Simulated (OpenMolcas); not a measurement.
**N2H (dinitrogen monohydride): a chain of runs**

We compute a single-point energy (UHF/STO-3G), then a single-point energy (CASSCF(5,5)/STO-3G), then a single-point energy (CASPT2(5,5)/STO-3G), then a single-point energy (SC-NEVPT2(5,5)/STO-3G), then the energy (MRCI(5,5)/STO-3G) of N2H (dinitrogen monohydride). 

The calculation is run with OpenMolcas 26.06.

**1. The system as given**

The species is N2H (3 atoms), meant as a doublet with charge 0. As SMILES, `[N]=N`. The N2–H3 distance was set to 1.296 Å, away from the relaxed value.

Bond lengths: N1–N2 1.164 Å. A long bond or contact: N2–H3 1.296 Å.

**2. The energy at UHF/STO-3G (run 1)**

step1.inp

```
&gateway
baslib=$CurrDir
coord
3
bohr
N      1.45967737    -1.68796196     0.62390253
N     -0.35137946    -0.82802319    -0.27931097
H     -0.89202632     1.56057363    -0.32593996
basis=STO-3G
group=NoSym
&seward
&scf
uhf
spin=2
scramble=0.25
prorbitals=1 1
```

The basis set STO-3G is read from a file made from the Basis Set Exchange's data (not shown).

Command:

```bash
$ export MOLCAS_MEM=1860
$ pymolcas step1.inp > step1.log
```

Log (excerpt; [...] marks lines left out):

```text
--- Start Module: gateway ---
[...]
--- Stop Module: gateway /rc=_RC_ALL_IS_WELL_ ---
--- Start Module: seward ---
[...]
      Basis functions           11
--- Stop Module: seward /rc=_RC_ALL_IS_WELL_ ---
--- Start Module: scf ---
[...]
       Convergence after  23 Iterations
[...]
::    Total SCF energy                               -107.9622399050
[...]
      Total spin, S                                     0.6263703744
[...]
      Total electronic charge=   15.000000
      Total            charge=   -0.000000
[...]
      Dipole Moment (debye):
      Origin of the operator (angstrom)=    0.2667   -0.6139    0.0820
                   X= -3.5027E-01               Y=  1.4824E+00               Z= -3.7000E-02           Total=  1.5237E+00
      Quadrupole Moment (debye*angstrom):
[...]
--- Stop Module: scf /rc=_RC_ALL_IS_WELL_ ---
[...]
```

Wall time 1.9 s (1 thread of Arm Neoverse V1, shared host); peak memory 0.37 GiB.

**3. A single-point energy at CASSCF(5,5)/STO-3G (run 2)**

step2.inp

```
* HN2 CASSCF

&GATEWAY
 BasLib=$CurrDir
 Coord
 3
 bohr
 N      1.45967737    -1.68796196     0.62390253
 N     -0.35137946    -0.82802319    -0.27931097
 H     -0.89202632     1.56057363    -0.32593996
 Basis=STO-3G
 Group=NoSym

&SEWARD

&RASSCF
 FileOrb=$CurrDir/step1.UnaOrb
 Spin=2
 Nactel=5 0 0
 Inactive=5
 Ras2=5
 OrbListing=Nothing
```

The basis set STO-3G is read from a file made from the Basis Set Exchange's data (not shown).

Command:

```bash
$ export MOLCAS_MEM=1860
$ pymolcas step2.inp > step2.log
```

Log (excerpt; [...] marks lines left out):

```text
--- Start Module: gateway ---
[...]
--- Stop Module: gateway /rc=_RC_ALL_IS_WELL_ ---
--- Start Module: seward ---
[...]
      Basis functions           11
--- Stop Module: seward /rc=_RC_ALL_IS_WELL_ ---
--- Start Module: rasscf ---
[...]
      Number of active orbitals                  5
[...]
      Spin quantum number                      0.5
[...]
      Active orbitals                            5
[...]
      Number of CSFs                            75
[...]
      Number of root(s) required                 1
[...]
      Convergence after  9 iterations
[...]
      printout of CI-coefficients larger than  0.05 for root  1
      energy=    -108.044739
      conf/sym  11111     Coeff  Weight
             1  22u00  -0.95075 0.90393
             9  u2d0u  -0.14567 0.02122
            19  u2u0d  -0.08406 0.00707
            20  uu2d0  -0.05085 0.00259
            30  20u20  -0.18328 0.03359
            36  uduud  -0.06922 0.00479
[...]
      Natural orbitals and occupation numbers for root  1
      sym 1:   1.931075   1.906174   1.001853   0.094316   0.066582
      ************************************************************************************************************************
      *                                                    Final results                                                     *
[...]
::    RASSCF root number  1 Total energy:   -108.04473934
[...]
      Total electronic charge=   15.000000
      Total            charge=   -0.000000
[...]
      Dipole Moment (debye):
      Origin of the operator (angstrom)=    0.2667   -0.6139    0.0820
                   X= -3.1099E-01               Y=  1.2489E+00               Z= -3.9905E-02           Total=  1.2876E+00
      Quadrupole Moment (debye*angstrom):
[...]
--- Stop Module: rasscf /rc=_RC_ALL_IS_WELL_ ---
[...]
```

Run time: 1.8 s. Hardware: 1 thread of Arm Neoverse V1, shared host; peak memory 0.37 GiB.

**4. A single-point energy at CASPT2(5,5)/STO-3G (run 3)**

step3.inp

```
&GATEWAY
BasLib = $CurrDir
Coord
3
bohr
N      1.45967737    -1.68796196     0.62390253
N     -0.35137946    -0.82802319    -0.27931097
H     -0.89202632     1.56057363    -0.32593996
Basis = STO-3G
Group = NoSym
&SEWARD
&RASSCF
FileOrb = $CurrDir/step2.RasOrb
Spin = 2
Nactel = 5 0 0
Inactive = 5
Ras2 = 5
OrbListing = Nothing
&CASPT2
Imaginary = 0.1
Frozen = 2
```

The basis set STO-3G is read from a file made from the Basis Set Exchange's data (not shown).

Command:

```bash
$ export MOLCAS_MEM=1860
$ pymolcas step3.inp > step3.log
```

Log:

```text
--- Start Module: gateway ---

                                              &GATEWAY

                       available to each process: 1.9 GB of memory, 1 thread

 Basis Set     1 Label: N.STO-3G
 Basis set is read from library:.
 basistype.tbl is not found

 Basis Set     2 Label: H.STO-3G
 Basis set is read from library:.
 basistype.tbl is not found

++    Symmetry information:
      ---------------------

                    Character Table for C1

                             E
                    a        1  x, y, xy, Rz, z, xz, Ry, yz, Rx, I
--

++    Basis set information:
      ----------------------

      Basis set label: N.STO-3G.........

      Electronic valence basis set:
      ------------------
      Associated Effective Charge   7.000000 au
      Associated Actual Charge      7.000000 au
      Nuclear Model: Point charge

      Shell  nPrim  nBasis  Cartesian Spherical Contaminant
         s       6       2        X
         p       3       1        X

      Basis set label: H.STO-3G.........

      Electronic valence basis set:
      ------------------
      Associated Effective Charge   1.000000 au
      Associated Actual Charge      1.000000 au
      Nuclear Model: Point charge

      Shell  nPrim  nBasis  Cartesian Spherical Contaminant
         s       3       1        X
--

++    Molecular structure info:
      -------------------------

                    ************************************************
                    **** Cartesian Coordinates / bohr, angstrom ****
                    ************************************************

     Center  Label                x              y              z                     x              y              z
        1      N1               1.459677      -1.687962       0.623903              0.772428      -0.893231       0.330155
        2      N2              -0.351379      -0.828023      -0.279311             -0.185942      -0.438171      -0.147805
        3      H3              -0.892026       1.560574      -0.325940             -0.472040       0.825820      -0.172480

                    ***************************************
                    *    InterNuclear Distances / bohr    *
                    ***************************************

               1 N1            2 N2            3 H3
    1 N1       0.000000
    2 N2       2.198912        0.000000
    3 H3       4.121370        2.449463        0.000000

                    *******************************************
                    *    InterNuclear Distances / angstrom    *
                    *******************************************

               1 N1            2 N2            3 H3
    1 N1       0.000000
    2 N2       1.163614        0.000000
    3 H3       2.180935        1.296200        0.000000

                    **************************************
                    *    Valence Bond Angles / degree    *
                    **************************************
                          Atom centers                 Phi
                      1 N1       2 N2       3 H3       124.82
--

            Nuclear Potential Energy             26.83997620 au

--- Stop Module: gateway /rc=_RC_ALL_IS_WELL_ ---

--- Start Module: seward ---

                                              &SEWARD

                       available to each process: 1.9 GB of memory, 1 thread

               SEWARD will generate:
                  Multipole Moment integrals up to order  2
                  Kinetic Energy integrals
                  Nuclear Attraction integrals (point charge)
                  One-Electron Hamiltonian integrals
                  Velocity integrals
                  Orbital angular momentum around (  0.5039  -1.1601   0.1550 )
                  Velocity quadrupole around (  0.5039  -1.1601   0.1550 )
                  Two-Electron Repulsion integrals

                   Integrals are discarded if absolute value <: 1.00E-14
                   Integral cutoff threshold is set to       <: 1.00E-16

            Nuclear Potential Energy             26.83997620 au

      Basis set specifications :
      Symmetry species         a
      Basis functions           11

--- Stop Module: seward /rc=_RC_ALL_IS_WELL_ ---

--- Start Module: rasscf ---

                                              &RASSCF

                       available to each process: 1.9 GB of memory, 1 thread

      Header of the ONEINT file:
      --------------------------

      OrdInt status: non-squared

      Cartesian coordinates in angstrom:
      -----------------------------------------------------
      No.  Label        X            Y            Z
      -----------------------------------------------------
       1   N1         0.77242800  -0.89323100   0.33015500
       2   N2        -0.18594200  -0.43817100  -0.14780500
       3   H3        -0.47204000   0.82582000  -0.17248000
      -----------------------------------------------------
      Nuclear repulsion energy =   26.83997620

++    Wave function specifications:
      -----------------------------

      Number of closed shell electrons          10
      Number of electrons in active shells       5
      Max number of holes in RAS1 space          0
      Max nr of electrons in RAS3 space          0
      Number of inactive orbitals                5
      Number of active orbitals                  5
      Number of secondary orbitals               1
      Spin quantum number                      0.5
      State symmetry                             1
--

++    Orbital specifications:
      -----------------------

      Symmetry species                           1
                                                 a
      Frozen orbitals                            0
      Inactive orbitals                          5
      Active orbitals                            5
      RAS1 orbitals                              0
      RAS2 orbitals                              5
      RAS3 orbitals                              0
      Secondary orbitals                         1
      Deleted orbitals                           0
      Number of basis functions                 11
--

++    CI expansion specifications:
      ----------------------------

      Number of CSFs                            75
      Number of determinants                   100
      Number of root(s) required                 1
      Root chosen for geometry opt.              1
      CI root used                               1

      highest root included in the CI            1
      max. size of the explicit Hamiltonian     75
--

++    Optimization specifications:
      ----------------------------

      RASSCF algorithm: Conventional
      Maximum number of macro iterations       200
      Maximum number of SX iterations          100
      Threshold for RASSCF energy            1.000E-08
      Threshold for max MO rotation          1.000E-01
      Threshold for max BLB element          1.000E-04
      Level shift parameter                  5.000E-01
      Make Quasi-Newton update
--

      The MO-coefficients are taken from the file:
      step2.RasOrb
      Title: RASSCF average (pseudo-natural) orbitals

      Total molecular charge    0.00

      ************************************************************************************************************************
      *                                            Wave function control section                                             *
      ************************************************************************************************************************

                                         RASSCF iterations: Energy and convergence statistics
                                         ----------------------------------------------------

          iter iter root      energy       change     param      element    value   shift minimum  type update hh:mm:ss
 Nr of preliminary CI iterations:   1
        1   1    3    1  -108.04473934    0.00E+00  -1.70E-05    5   8 1  4.19E-06   0.02   0.00    SX    NO    0:00:00
        2   1    3    1  -108.04473934   -1.73E-10  -1.08E-05    5   8 1  2.50E-06   0.02   0.00    SX    NO    0:00:00
        3   1    3    1  -108.04473934   -6.43E-11  -7.09E-06    5   8 1  1.51E-06   0.02   0.00    SX    NO    0:00:00
        4   1    2    1  -108.04473934   -2.70E-11  -4.72E-06    5   8 1  9.17E-07   0.02   0.00    SX    NO    0:00:00
      Convergence after  4 iterations
        5   1    2    1  -108.04473934   -1.13E-11  -4.72E-06    5   8 1  5.73E-07   0.02   0.00    SX    NO    0:00:00

      ************************************************************************************************************************
                                                      Wave function printout:
                       occupation of active orbitals, and spin coupling of open shells (u,d: Spin up or down)
      ************************************************************************************************************************

      Note: transformation to natural orbitals
      has been made, which may change the order of the CSFs.

      printout of CI-coefficients larger than  0.05 for root  1
      energy=    -108.044739
      conf/sym  11111     Coeff  Weight
             1  22u00  -0.95075 0.90392
             9  u2d0u  -0.14568 0.02122
            19  u2u0d  -0.08406 0.00707
            20  uu2d0  -0.05085 0.00259
            30  20u20  -0.18328 0.03359
            36  uduud  -0.06922 0.00479
            41  02u02  -0.09900 0.00980

      Natural orbitals and occupation numbers for root  1
      sym 1:   1.931074   1.906174   1.001853   0.094316   0.066583

      ************************************************************************************************************************
      *                                                    Final results                                                     *
      ************************************************************************************************************************

++    Final optimization conditions:
      ------------------------------

      Average CI energy                            -108.04473934
      RASSCF energy for state  1                   -108.04473934
      Super-CI energy                                -0.00000000
      RASSCF energy change                           -0.00000000
      Max change in MO coefficients              -3.394E-06
      Max non-diagonal density matrix element    -4.716E-06
      Maximum BLB matrix element                  5.731E-07
      (orbital pair   5,   8 in symmetry   1)
      Norm of electronic gradient            1.077E-06
--

      Final state energy(ies):
      ------------------------

::    RASSCF root number  1 Total energy:   -108.04473934
      Von Neumann Entropy (Root   1) =  0.98572

      Mulliken population analysis for root number:  1
      -----------------------------------------------

++    Molecular charges:
      ------------------

      Mulliken charges per centre
      ---------------------------

                N1      N2      H3
      Total    7.0233  7.0753  0.9014

      N-E     -0.0233 -0.0753  0.0986

      Total electronic charge=   15.000000

      Total            charge=   -0.000000
--

      Expectation values of various properties for root number:  1
      -----------------------------------------------------------

++    Molecular properties:
      ---------------------

      Charge (e):
                      =   -0.0000
      Dipole Moment (debye):
      Origin of the operator (angstrom)=    0.2667   -0.6139    0.0820
                   X= -3.1099E-01               Y=  1.2488E+00               Z= -3.9913E-02           Total=  1.2876E+00
      Quadrupole Moment (debye*angstrom):
      Origin of the operator (angstrom)=    0.2667   -0.6139    0.0820
                  XX= -1.1745E+01              XY= -5.3865E-02              XZ= -9.6534E-01              YY= -9.2931E+00
                  YZ=  4.3865E-02              ZZ= -1.0520E+01
      In traceless form (debye*angstrom)
                  XX= -1.8385E+00              XY= -8.0797E-02              XZ= -1.4480E+00              YY=  1.8392E+00
                  YZ=  6.5798E-02              ZZ= -6.4204E-04
--

      Mulliken spin population analysis for root number:  1
      ---------------------------------------------------

++    Molecular charges:
      ------------------

      Mulliken spin population per centre
      ---------------------------

                N1      N2      H3
      Total    0.6287 -0.0889  0.4602

      Total electronic spin=    1.000000
--

      Average orbitals are written to the RASORB file
      Natural orbitals for root   1 are written to the RASORB.1 file
      Spin density orbitals for root   1 are written to the SPDORB.1 file

--- Stop Module: rasscf /rc=_RC_ALL_IS_WELL_ ---

--- Start Module: caspt2 ---

                                              &CASPT2

                       available to each process: 1.9 GB of memory, 1 thread

 ###############################################################################
 ###    WARNING: User changed nr of frozen orbitals.                         ###
 ###############################################################################

++    Wave function specifications:
      -----------------------------

      Number of closed shell electrons           6
      Number of electrons in active shells       5
      Max number of holes in RAS1 space          0
      Max number of electrons in RAS3 space      0
      Number of inactive orbitals                3
      Number of active orbitals                  5
      Number of secondary orbitals               1
      Spin quantum number                      0.5
      State symmetry                             1
      Number of CSFs                            75
      Number of CASSCF root(s) available         1
      CASPT2 state passed to geometry opt.       1
      A file JOBMIX will be created
      This is a CASSCF or RASSCF reference function
--

++    Orbital specifications:
      -----------------------

      Symmetry species                           1
                                                 a
      Frozen orbitals                            2
      Inactive orbitals                          3
      Active orbitals                            5
      Secondary orbitals                         1
      Deleted orbitals                           0
      Number of basis functions                 11
--

++    CASPT2 specifications:
      ----------------------

      Type of calculation                        SS-CASPT2
      Fock operator                              state-specific
      IPEA shift                                 0.25
      Real shift                                 0.00
      Imaginary shift                            0.10
      The input orbitals will be transformed to quasi-canonical
--

--------------------------------------------------------------------------------
 Estimated memory requirements:
  POLY3 :                   254030
  RHS:                      258787
  SIGMA :                   251500
  PRPCTL:                        0
 Available workspace:    232488718

++ CASPT2 computation for group   1

********************************************************************************
 Multi-State initialization phase begins for group   1
--------------------------------------------------------------------------------
********************************************************************************
 Compute H0 matrices for state    1
--------------------------------------------------------------------------------
--------------------------------------------------------------------------------
 H0 matrices have been computed.

********************************************************************************
  CASPT2 EQUATION SOLUTION
--------------------------------------------------------------------------------
 Invalid disk address                    -8
 I/O error in DaFile_checkarg
 Unit =                    45

--- Stop Module: caspt2 /rc=-6 ---

.########################.
.# Non-zero return code #.
.########################.

    Timing: Wall=1.51 User=1.14 System=0.35
```

It took 1.8 s on 1 thread of Arm Neoverse V1, shared host; peak memory 0.37 GiB.

The job broke off with an error.

(Part 1 of 2 ends here.)
